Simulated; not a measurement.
An input meant for BH2Me (CH5B) (charge 0, singlet).

```yaml
crystal:
  periodic: [false, false, false]
  atoms:
    - {symbol: B, position_ang: [0.436416, 0.763522, 0.013520]}
    - {symbol: H, position_ang: [1.634268, 0.780066, 0.027272]}
    - {symbol: H, position_ang: [-0.142343, 1.804246, -0.117301]}
    - {symbol: C, position_ang: [-0.337797, -0.574909, 0.072576]}
    - {symbol: H, position_ang: [-0.403681, -0.871095, -0.990504]}
    - {symbol: H, position_ang: [-1.369160, -0.506910, 0.423138]}
    - {symbol: H, position_ang: [0.182296, -1.394920, 0.571288]}
basis:
  gaussian: {orbitals: def2-mTZVP}
magnetization: {spin_polarized: true, initial_magnetization: 6}
hamiltonian: {xc: {name: HF}, pseudopotentials: {relativity: scalar}}
correlation: {method: ccsd}
scf: {omitted_lower_state_checks: [starts]}
```

```sh
$ dft run in.yaml --threads 4 --pin off --events-out ev --progress --plain --max-ram 3916MiB
```

It prints (some lines left out):

```
Functional definition: HF
535 factors; integrals over basis functions are off by at most 1.1e-3 eV
mean field evaluation 1: about -1753.5136 eV, gradient 1.3e1 eV
mean field evaluation 2: about -1753.5247 eV, gradient 1.3e1 eV
mean field evaluation 4: about -1755.4324 eV, gradient 2.2e0 eV
mean field evaluation 8: about -1755.6818 eV, gradient 4.5e-1 eV
mean field evaluation 16: about -1756.2646 eV, gradient 2.6e-3 eV
mean field evaluation 32: about -1755.6836 eV, gradient 2.2e-1 eV
mean field evaluation 64: about -1755.6435 eV, gradient 6.3e-2 eV
a density is far from that of the atoms, so the factors are made again for it
553 factors; integrals over basis functions are off by at most 1.1e-3 eV
mean field evaluation 96: about -1755.6774 eV, gradient 2.7e-1 eV
mean field -1756.26283238 eV, -64.5414686524 hartree, gradient 1.7e-6 eV, S^2 12.016386; 2 other end points of the search recorded, 0 dependent functions left out
determinant -1756.26283238 eV, -64.5414686524 hartree, with singles and doubles -1762.28310422 eV, -64.7627095616 hartree
determinant -1755.65820883 eV, -64.5192491467 hartree, with singles and doubles -1761.93487339 eV, -64.7499123147 hartree
determinant -1756.26283238 eV, -64.5414686524 hartree, with singles and doubles -1762.29679344 eV, -64.7632126312 hartree
determinant -1755.65820883 eV, -64.5192491467 hartree, with singles and doubles -1761.95695952 eV, -64.7507239649 hartree
2 core orbitals not correlated: weight in the atoms' cores, before any rotation towards them, 1.000 or more for the frozen orbitals, at most 0.000 for the correlated occupied ones
reference -1756.26283238 eV, -64.5414686524 hartree; 9, 3 occupied and 42, 48 virtual orbitals, 553 factors
second order -4.95332375 eV of doubles, -0.00000000 eV of singles
cycle   1  -6.03396141 eV  change   -3.5e-7 eV  update   3.9e-6
Total energy: -1762.29679379 eV, -64.7632126442 hartree
Relativity: scalar
Checks for a lower state left out: starts
```

In this input the spin is set far too high (6 unpaired electrons typed, 0 in the singlet as meant). The run converged. The result belongs to that input, not to the species as meant.

Correlated methods freeze 2 core orbitals. T1 of the charge 0 septet is large (up to 0.052), so the single-reference result is doubtful.

Cost: the calculation behind this (7 atoms in its input) needed 2.4 s of wall time on 4 threads of Arm Neoverse V2. The host was shared, and the program was a development build.
